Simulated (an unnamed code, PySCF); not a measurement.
Complex: C2H4 (SMILES C=C) (first 6 atoms) with C2H4 (SMILES C=C); geometry from B3LYP-D3(BJ)/def2-TZVP.
(charge 0, multiplicity 1):
```xyz
12

C      0.7226     0.1054     0.5433
C     -0.5615    -0.2180     0.4987
H      1.3121     0.2184    -0.3585
H      1.2377     0.2709     1.4817
H     -1.1537    -0.3316     1.3985
H     -1.0740    -0.3826    -0.4415
C     -0.2415     0.6980     4.2529
C      0.0812    -0.5859     4.3049
H     -0.3414     1.2242     3.3113
H     -0.4193     1.2765     5.1515
H      0.1804    -1.1095     5.2482
H      0.2595    -1.1671     3.4083
```

Quantity: the interaction energy.

Monomers are frozen at their geometry in the pair; levels with a basis set take the counterpoise correction.

Correlated levels freeze the cores. CBS(a, b) extrapolates the correlation energy as X⁻³ and adds the Hartree–Fock energy of set b.

Codes used: unnamed code; PySCF for the dispersion terms. Each number belongs to the level named beside it.

Costs are ratios of core time to PBE/def2-TZVPPD (roughly 10 s), for whole runs (searches for the state included, and forces where a run took them) on one shared machine, so rough; each difference counts from -1.46 kcal/mol (MP2/CBS(aug-cc-pVDZ, aug-cc-pVTZ) + ΔCCSD(T)/aug-cc-pVDZ, a level with limits of its own).

```csv
level,basis functions,cost
SVWN5/def2-TZVPPD,284,×0.7
PBE/def2-TZVPPD,284,×1
PBE-D3(BJ)/def2-TZVPPD,284,×1
BLYP/def2-TZVPPD,284,×1
BLYP-D3(BJ)/def2-TZVPPD,284,×1
PBE0/def2-TZVPPD,284,×1
B3LYP-D3(BJ)/def2-TZVPPD,284,×1
r2SCAN/def2-TZVPPD,284,×1
CAM-B3LYP-D3(BJ)/def2-TZVPPD,284,×1
B97M-V/def2-TZVPPD,284,×3
B2PLYP/def2-TZVPPD,284,×3
CCSD(T)/aug-cc-pVDZ,164,×10
```

Each difference (kcal/mol): SVWN5/def2-TZVPPD -0.86; PBE/def2-TZVPPD 1.10; PBE-D3(BJ)/def2-TZVPPD -0.16; BLYP/def2-TZVPPD 2.44; BLYP-D3(BJ)/def2-TZVPPD 0.11; PBE0/def2-TZVPPD 1.10; B3LYP-D3(BJ)/def2-TZVPPD -0.05; r2SCAN/def2-TZVPPD 0.62; CAM-B3LYP-D3(BJ)/def2-TZVPPD 0.03; B97M-V/def2-TZVPPD 0.19; B2PLYP/def2-TZVPPD 1.15; CCSD(T)/aug-cc-pVDZ 0.36.
